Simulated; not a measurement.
A nudged elastic band was laid between two geometries of H3OSi (5 atoms, charge 0, multiplicity 2).

Computed with an electronic-structure code, UKS PBE-D4/def2-SVP.

* movable images: 5
* climbing image: yes
* spring: 5.0 eV/Å²
* optimiser: quadratic models (default)
* start path: through a guess of the saddle point
* force threshold: 0.03 eV/Å
* iteration limit: 60
* end points: relaxed

Initial state:

```xyz
5
Properties=species:S:1:pos:R:3
O 0.607 -0.453 0.872
Si 0.062 0.326 -0.525
H 0.707 -1.418 0.785
H -1.272 -0.226 -1.001
H -0.105 1.771 -0.130
```

Final state:

```xyz
5
Properties=species:S:1:pos:R:3
O -0.214 -0.227 1.608
Si -0.048 0.051 -0.028
H 1.095 -0.913 -0.326
H -1.235 -0.355 -0.863
H 0.402 1.443 -0.392
```

**Question.** What changes between the two ends?

**Answer.** Bonds broken: O1–H3. Bonds formed: Si2–H3.

**Question.** What energy profile does the band end with?

**Answer.** The run converged. The highest image is number 4 of 0 to 6, 178.3 kJ/mol above the first end and 63.9 kJ/mol above the last; the last end lies 114.4 kJ/mol above the first. A vibrational analysis at the climbing image gives one clearly imaginary mode, 1410i cm⁻¹: a first-order saddle point.

```json
{"image": "0", "path coordinate (Å)": "0.00", "energy (kJ/mol)": "0.0", "O1–H3 (Å)": "0.97", "Si2–H3 (Å)": "2.27"}
{"image": "1", "path coordinate (Å)": "0.37", "energy (kJ/mol)": "3.7", "O1–H3 (Å)": "0.97", "Si2–H3 (Å)": "2.25"}
{"image": "2", "path coordinate (Å)": "0.74", "energy (kJ/mol)": "18.3", "O1–H3 (Å)": "0.98", "Si2–H3 (Å)": "2.07"}
{"image": "3", "path coordinate (Å)": "1.11", "energy (kJ/mol)": "81.4", "O1–H3 (Å)": "1.05", "Si2–H3 (Å)": "1.77"}
{"image": "4", "path coordinate (Å)": "1.48", "energy (kJ/mol)": "178.3", "O1–H3 (Å)": "1.45", "Si2–H3 (Å)": "1.59"}
{"image": "5", "path coordinate (Å)": "1.90", "energy (kJ/mol)": "135.1", "O1–H3 (Å)": "1.97", "Si2–H3 (Å)": "1.54"}
{"image": "6", "path coordinate (Å)": "2.32", "energy (kJ/mol)": "114.4", "O1–H3 (Å)": "2.43", "Si2–H3 (Å)": "1.52"}
```

**Question.** What is the geometry of the highest image?

**Answer.** 
```xyz
5
Properties=species:S:1:pos:R:3:forces:R:3
O 0.169 -0.486 1.346 0.00 0.00 0.00
Si -0.105 0.137 -0.168 0.00 0.00 0.00
H 0.984 -0.949 0.236 0.00 0.00 0.00
H -1.343 -0.257 -0.931 0.00 0.00 0.00
H 0.295 1.555 -0.482 0.00 0.00 0.00
```

**Question.** What are the harmonic wavenumbers there?

**Answer.** 1410i, 531, 632, 717, 885, 949, 1894, 2129, 2153 cm⁻¹.

The band took 12 iterations and roughly 60 core-seconds.

The run took 100 s on 1 CPU thread of a shared host.
